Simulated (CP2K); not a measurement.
# PBE/def2-TZVPP run of BHF2 (SMILES FBF)

What is the vertical singlet–triplet gap of BHF2 at PBE/def2-TZVPP? 

The calculation is run with CP2K 2026.2.

1 further run of the same task is left out (set aside as unsound or not needed).

**1. The system as given**

BHF2: 4 atoms, total charge 0, spin state singlet. SMILES: `FBF`. The coordinates come from a PBE0-D4/def2-TZVP relaxation.

Bond lengths: F1–B2 1.313 Å, B2–F3 1.313 Å, B2–H4 1.191 Å. Angles: F1–B2–F3 118.1°, F1–B2–H4 121.0°, F3–B2–H4 121.0°.

**2. A single-point energy at PBE/def2-TZVPP**

Input file qs.inp:

```
&GLOBAL
  PROJECT qs
  RUN_TYPE ENERGY
  PRINT_LEVEL MEDIUM
&END GLOBAL

&FORCE_EVAL
  METHOD Quickstep
  &DFT
    BASIS_SET_FILE_NAME ./def2_tzvpp.basis
    POTENTIAL_FILE_NAME POTENTIAL
    # Quickstep
    &QS
      METHOD GAPW
      EPS_DEFAULT 1.0E-10
    &END QS
    # plane-wave cutoff in Ry
    &MGRID
      CUTOFF 280
      REL_CUTOFF 50
      NGRIDS 4
    &END MGRID
    &POISSON
      PERIODIC NONE
      POISSON_SOLVER MULTIPOLE
    &END POISSON
    # SCF settings
    &SCF
      SCF_GUESS ATOMIC
      EPS_SCF 1.0E-07
      MAX_SCF 80
      ADDED_MOS 10
      &DIAGONALIZATION
        ALGORITHM STANDARD
      &END DIAGONALIZATION
      &MIXING
        METHOD BROYDEN_MIXING
        ALPHA 0.3
        NBUFFER 8
      &END MIXING
    &END SCF
    # exchange and correlation
    &XC
      &XC_FUNCTIONAL
        &GGA_X_PBE
        &END GGA_X_PBE
        &GGA_C_PBE
        &END GGA_C_PBE
      &END XC_FUNCTIONAL
    &END XC
    # extra output
    &PRINT
      &MOMENTS
        PERIODIC F
        REFERENCE COM
        MAX_MOMENT 1
      &END MOMENTS
      &MO ON
        ENERGIES T
        OCCUPATION_NUMBERS T
        NDIGITS 6
        &EACH
          QS_SCF 0
        &END EACH
        ADD_LAST NUMERIC
      &END MO
      &LOWDIN ON
      &END LOWDIN
      &HIRSHFELD OFF
      &END HIRSHFELD
    &END PRINT
  &END DFT
  &SUBSYS
    # box in angstrom
    &CELL
      ABC 9.2 8.5 8.2
      PERIODIC NONE
    &END CELL
    &COORD
      F      1.154300     0.456900    -0.361900
      B     -0.001900    -0.031000     0.025200
      F     -1.095400     0.528700    -0.438900
      H     -0.057000    -0.954600     0.775600
    &END COORD
    &TOPOLOGY
      &CENTER_COORDINATES
      &END CENTER_COORDINATES
    &END TOPOLOGY
    &KIND F
      BASIS_SET def2-TZVPP
      POTENTIAL ALL
      LEBEDEV_GRID 194
      RADIAL_GRID 100
    &END KIND
    &KIND B
      BASIS_SET def2-TZVPP
      POTENTIAL ALL
      LEBEDEV_GRID 194
      RADIAL_GRID 100
    &END KIND
    &KIND H
      BASIS_SET def2-TZVPP
      POTENTIAL ALL
      LEBEDEV_GRID 194
      RADIAL_GRID 100
    &END KIND
  &END SUBSYS
&END FORCE_EVAL
```

Command:

```
$ OMP_NUM_THREADS=1 cp2k.psmp qs.inp > qs.out
```

The program printed:

```text
CP2K| version string:                                       CP2K version 2026.2
[...]
 GLOBAL| Method name                                                        CP2K
[...]
 GLOBAL| Run type                                                         ENERGY
[...]
 DFT| Spin restricted Kohn-Sham (RKS) calculation                            RKS
 DFT| Multiplicity                                                             1
[...]
 DFT| Charge                                                                   0
[...]
 FUNCTIONAL| GGA_X_PBE:
[...]
 FUNCTIONAL| GGA_C_PBE:
[...]
 QS| Method:                                                                GAPW
[...]
 QS| Density cutoff [a.u.]:                                                140.0
[...]
 QS| Relative density cutoff [a.u.]:                                        25.0
[...]
                             - Atoms:                                          4
[...]
                             - Spherical basis functions:                    107
[...]
 Number of electrons:                                                         24
[...]
     1 NoMix/Diag. 0.30E+00    0.6     0.47316570      -225.3227640845 -2.25E+02
[...]
    56 Broy./Diag. 0.30E+00    0.7     0.00000007      -225.1146661680  1.51E-06
  *** SCF run converged in    56 steps ***
[...]
  Overlap energy of the core charge distribution:               0.00001727777815
  Self energy of the core charge distribution:               -226.78959113727268
  Core Hamiltonian energy:                                    -15.18075574556916
  Hartree energy:                                              50.83534439800255
  Exchange-correlation energy:                                 -9.55333241125984
[...]
                     Mulliken Population Analysis
 #  Atom  Element  Kind  Atomic population                           Net charge
       1     F        1          9.186458                             -0.186458
       2     B        2          4.598867                              0.401133
       3     F        1          9.186408                             -0.186408
       4     H        3          1.028267                             -0.028267
 # Total charge                             24.000000                  0.000000
[...]
  Dipole moment [Debye]
    X= -0.3598138E-01 Y= -0.5939724E+00 Z=  0.4832997E+00  Total=      0.7666006
 ENERGY| Total FORCE_EVAL ( QS ) energy [hartree]           -225.114666167970228
[...]
```

It took 40 s on 1 thread of Arm Neoverse V2, shared host; peak memory 0.68 GiB.

**3. The triplet at the same level**

Input file mol.inp:

```
&GLOBAL
  PROJECT_NAME mol
  RUN_TYPE ENERGY
  PRINT_LEVEL MEDIUM
&END GLOBAL

&FORCE_EVAL
  METHOD QS
  &DFT
    BASIS_SET_FILE_NAME ./def2_tzvpp.basis
    POTENTIAL_FILE_NAME POTENTIAL
    MULTIPLICITY 3
    SPIN_POLARIZED T
    &QS
      METHOD GAPW
      EPS_DEFAULT 1.0E-10
    &END QS
    ! plane-wave cutoff in Ry
    &MGRID
      CUTOFF 280
      REL_CUTOFF 50
      NGRIDS 4
    &END MGRID
    &POISSON
      PERIODIC NONE
      POISSON_SOLVER MULTIPOLE
    &END POISSON
    &SCF
      SCF_GUESS ATOMIC
      EPS_SCF 1.0E-06
      MAX_SCF 50
      &OT
        MINIMIZER DIIS
        PRECONDITIONER FULL_ALL
      &END OT
      &OUTER_SCF
        EPS_SCF 1.0E-06
        MAX_SCF 10
      &END OUTER_SCF
    &END SCF
    ! exchange and correlation
    &XC
      &XC_FUNCTIONAL
        &GGA_X_PBE
        &END GGA_X_PBE
        &GGA_C_PBE
        &END GGA_C_PBE
      &END XC_FUNCTIONAL
    &END XC
    &PRINT
      &MOMENTS
        PERIODIC F
        REFERENCE COM
        MAX_MOMENT 1
      &END MOMENTS
      &MO_CUBES
        NLUMO 3
        NHOMO -1
        WRITE_CUBE F
      &END MO_CUBES
      &LOWDIN ON
      &END LOWDIN
      &HIRSHFELD OFF
      &END HIRSHFELD
    &END PRINT
  &END DFT
  ! atoms, cell and kinds
  &SUBSYS
    &CELL
      ABC 9.2 8.5 8.2
      PERIODIC NONE
    &END CELL
    &COORD
      F      5.724850     4.919850     3.569750
      B      4.568650     4.431950     3.956850
      F      3.475150     4.991650     3.492750
      H      4.513550     3.508350     4.707250
    &END COORD
    &KIND F
      BASIS_SET def2-TZVPP
      POTENTIAL ALL
      LEBEDEV_GRID 194
      RADIAL_GRID 100
    &END KIND
    &KIND B
      BASIS_SET def2-TZVPP
      POTENTIAL ALL
      LEBEDEV_GRID 194
      RADIAL_GRID 100
    &END KIND
    &KIND H
      BASIS_SET def2-TZVPP
      POTENTIAL ALL
      LEBEDEV_GRID 194
      RADIAL_GRID 100
    &END KIND
  &END SUBSYS
&END FORCE_EVAL
```

Command:

```
$ OMP_NUM_THREADS=1 cp2k.psmp -i mol.inp > mol.out 2>&1
```

The program printed (excerpt; [...] marks lines left out):

```text
CP2K| version string:                                       CP2K version 2026.2
[...]
 GLOBAL| Method name                                                        CP2K
[...]
 GLOBAL| Run type                                                         ENERGY
[...]
 DFT| Spin unrestricted (spin-polarized) Kohn-Sham calculation               UKS
 DFT| Multiplicity                                                             3
[...]
 DFT| Charge                                                                   0
[...]
 FUNCTIONAL| GGA_X_PBE:
[...]
 FUNCTIONAL| GGA_C_PBE:
[...]
 QS| Method:                                                                GAPW
[...]
 QS| Density cutoff [a.u.]:                                                140.0
[...]
 QS| Relative density cutoff [a.u.]:                                        25.0
[...]
                             - Atoms:                                          4
[...]
                             - Spherical basis functions:                    107
[...]
 Number of electrons:                                                         13
[...]
     1 OT DIIS     0.15E+00    1.2     0.13251572      -216.4660847438 -2.16E+02
[...]
    15 OT DIIS     0.15E+00    1.2     0.00000090      -224.8461615266 -1.33E-09
  *** SCF run converged in    15 steps ***
[...]
  Overlap energy of the core charge distribution:               0.00001727777815
  Self energy of the core charge distribution:               -226.78959113727268
  Core Hamiltonian energy:                                    -15.06972448451545
  Hartree energy:                                              50.91570941108246
  Exchange-correlation energy:                                 -9.50228753752953
[...]
                     Mulliken Population Analysis
 #  Atom  Element  Kind  Atomic population (alpha,beta) Net charge  Spin moment
       1     F        1         4.668344     4.425044    -0.093388     0.243300
       2     B        2         3.044689     1.989451    -0.034140     1.055238
       3     F        1         4.668263     4.425043    -0.093306     0.243220
       4     H        3         0.618703     0.160461     0.220835     0.458242
 # Total charge and spin       13.000000    11.000000     0.000000     2.000000
[...]
  Dipole moment [Debye]
    X= -0.5997957E-01 Y= -0.9951511E+00 Z=  0.8134950E+00  Total=      1.2867390
[...]
 HOMO - LUMO gap [eV] :    1.068048
 ENERGY| Total FORCE_EVAL ( QS ) energy [hartree]           -224.846161526594585
[...]
```

It took 83 s on 1 thread of Arm Neoverse V2, shared host; peak memory 0.53 GiB.

**4. Outcome**

Level: PBE/def2-TZVPP.

| quantity | value |
| --- | --- |
| singlet: total energy | -225.11467 Eh |
| singlet: dipole moment | 0.77 D |
| singlet: HOMO energy | -9.09 eV |
| singlet: LUMO energy | -1.36 eV |
| singlet: HOMO–LUMO gap | 7.74 eV |
| triplet: total energy | -224.84616 Eh |
| triplet: dipole moment | 1.29 D |
| triplet: HOMO energy (highest over α and β) | -2.31 eV |
| triplet: ⟨S²⟩ | 2.002 |
| vertical energy of the triplet above the singlet | 7.306 eV |

What this shows: At this shape the triplet lies 7.31 eV (168 kcal/mol) above the singlet.
